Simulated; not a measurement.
How the elastic constant C44 of zinc-blende CuCl moves with the method

No measured value is used here.

| level (code) | value (GPa) | cell (Å³/atom) |
|---|---|---|
| LDA | 18.2 | 17.65 |
| PBE | 16.0 | 19.94 |
| PBEsol | 15.9 | 18.51 |
| B3LYP (VWN-RPA form) | 18.3 | 21.33 |
| HSE06 | ? | 20.21 |

Fill in the missing entries.


- HSE06, value (GPa): 16.9

Each level is taken at its own relaxed cell. K meshes differ between the levels. The program's density-functional and Hartree–Fock values are scalar-relativistic unless marked +SOC, with PAW data made under PBE.
